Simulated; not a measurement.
in.yaml

```yaml
crystal:
  periodic: [false, false, false]
  atoms:
    - {symbol: B, position_ang: [0.000000, 0.000000, 0.000000]}
    - {symbol: C, position_ang: [0.000000, 0.000000, 1.643000]}
basis:
  gaussian: {orbitals: aug-cc-pVDZ}
magnetization: {spin_polarized: true, initial_magnetization: 3}
correlation: {method: ccsdt_q, electrons: outside_noble_gas}
```

```sh
$ dft run in.yaml --threads 1 --pin off --events-out ev --progress --plain --max-ram 2513MiB --backend cpu
```

(1) Roughly how long does this take on 1 thread of AMD EPYC 7R13, shared host, and how much host memory?

```
751 factors; integrals over basis functions are off by at most 1.6e-7 eV
mean field evaluation 1: about -1694.9021 eV, gradient 8.7e0 eV
mean field evaluation 2: about -1694.9027 eV, gradient 8.7e0 eV
mean field evaluation 4: about -1695.6260 eV, gradient 1.6e0 eV
mean field evaluation 8: about -1695.6962 eV, gradient 3.5e-1 eV
mean field evaluation 16: about -1695.7538 eV, gradient 2.9e-6 eV
mean field evaluation 32: about -1695.6944 eV, gradient 3.5e-1 eV
mean field evaluation 64: about -1692.0486 eV, gradient 8.4e0 eV
mean field evaluation 96: about -1694.3771 eV, gradient 5.8e0 eV
mean field evaluation 128: about -1688.0607 eV, gradient 2.9e0 eV
mean field evaluation 160: about -1693.7755 eV, gradient 1.7e-2 eV
...
mean field -1695.76231757 eV, -62.3181157416 hartree, gradient 2.9e-6 eV, S^2 3.857142; 13 other end points of the search recorded, 0 dependent functions left out
determinant -1695.76231757 eV, -62.3181157416 hartree, with singles and doubles -1700.31806948 eV, -62.4855365363 hartree
determinant -1693.77550502 eV, -62.2451017273 hartree, with singles and doubles -1698.12920506 eV, -62.4050972525 hartree
determinant -1693.40682442 eV, -62.2315529652 hartree, with singles and doubles -1698.18913356 eV, -62.4072995843 hartree
determinant -1693.14788384 eV, -62.2220370743 hartree, with singles and doubles -1696.47569017 eV, -62.3443317010 hartree
determinant -1692.77491837 eV, -62.2083308460 hartree, with singles and doubles -1696.43072805 eV, -62.3426793737 hartree
determinant -1692.70139904 eV, -62.2056290604 hartree, with singles and doubles -1696.48080468 eV, -62.3445196559 hartree
determinant -1692.41386610 eV, -62.1950624200 hartree, with singles and doubles -1697.64901734 eV, -62.3874506794 hartree
determinant -1695.75384024 eV, -62.3178042058 hartree, with singles and doubles -1700.36356682 eV, -62.4872085327 hartree
2 core orbitals not correlated: weight in the atoms' cores, before any rotation towards them, 1.000 or more for the frozen orbitals, at most 0.000 for the correlated occupied ones
reference -1695.76231757 eV, -62.3181157416 hartree; 5, 2 occupied and 39, 42 virtual orbitals, 751 factors
second order -3.26226065 eV of doubles, -0.00000000 eV of singles
...
cycle  19  -4.95050079 eV  change    1.1e-5 eV  update   1.2e-5
cycle  20  -4.95049530 eV  change    5.5e-6 eV  update   7.4e-6
cycle  21  -4.95049846 eV  change   -3.2e-6 eV  update   4.2e-6
cycle  22  -4.95050394 eV  change   -5.5e-6 eV  update   2.6e-6
cycle  23  -4.95050679 eV  change   -2.9e-6 eV  update   1.5e-6
cycle  24  -4.95050693 eV  change   -1.4e-7 eV  update   9.8e-7
cycle  25  -4.95050658 eV  change    3.5e-7 eV  update   5.8e-7
cycle  26  -4.95050620 eV  change    3.8e-7 eV  update   3.6e-7
cycle  27  -4.95050586 eV  change    3.4e-7 eV  update   2.3e-7
cycle  28  -4.95050574 eV  change    1.2e-7 eV  update   1.4e-7
perturbative correction -0.02803983 eV, -0.0010304448 hartree
Total energy: -1700.74086314 eV, -62.5010739167 hartree
```

The determinant's ⟨S²⟩ is 3.86 against 3.75 for a pure state. The T1 diagnostic is 0.133.

Results:

(1) 15 s wall and 0.27 GiB.
